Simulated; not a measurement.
# How far each method lies from UCCSDT(Q) for HP–PH⁺, quartet

Geometry: that of the HP–PH, triplet, kept fixed.

```
atom    x (Å)    y (Å)    z (Å)
   P  -0.0313  -0.0735   1.0770
   P  -0.0314   0.0735  -1.0770
   H   0.9634   0.9311   1.2762
   H   0.9634  -0.9311  -1.2762
```

Basis cc-pVDZ. Only valence electrons are correlated (noble-gas cores frozen), which leaves 11 electrons in 36 orbitals. Prefix R: restricted or restricted open-shell reference; prefix U: unrestricted. Active spaces: valence = (11e, 10o) chosen from the atoms' valence shells.

Full CI isn't at hand for all of this; UCCSDT(Q) serves as the reference, and is uncertain by about the last step of the cluster series. The frozen core follows each run's orbitals, which can shift R against U totals by a few meV.

The UHF ⟨S²⟩ is 3.804, the T1 diagnostic (RCCSD) is 0.0230 and the largest doubles amplitude (RCCSD) is 0.060. The T1 diagnostic (UCCSD) is 0.0214.

| level | E − E(UCCSDT(Q)) (kJ/mol) | share of correlation (%) | wall time |
| --- | --- | --- | --- |
| RHF | 621.6 | 0.00 | – |
| UHF | 590.2 | 5.05 | – |
| RMP2 | 121.1 | 80.51 | – |
| UMP2 | 131.5 | 78.84 | – |
| RCCSD | 24.6 | 96.04 | – |
| UCCSD | 23.7 | 96.19 | – |
| RCCSD(T) | 4.8 | 99.22 | 5.5 s |
| UCCSD(T) | 5.0 | 99.19 | 3.8 s |
| BCCD(T) | 4.9 | 99.21 | 3.9 s |
| RCCSDT | 1.3 | 99.80 | – |
| UCCSDT | 1.1 | 99.82 | – |
| RCCSDT(Q) | 0.1 | 99.99 | 19 s |

The correlation energy at UCCSDT(Q), counted from RHF, is -6.443 eV. That run took 16 s on 1 thread of Arm Neoverse V1, shared host.

Run but not shown, since their state or frozen core can't be matched to the reference's or they repeat it: CISD, CASSCF (valence space), NEVPT2 (valence space), MRCISD (valence space), MRCISD+Q (valence space).

Times hold each run's SCF and search for its determinant on a shared host, so for small cases they say little of a method's own cost; they ran on 1 thread of Arm Neoverse V1.

Natural occupations of CASSCF (valence space) about the gap: 1.968 1.954 1.005 1.002 1.001 0.045 0.030 0.027; effectively unpaired electrons, Σ n²(2−n)², 3.03.
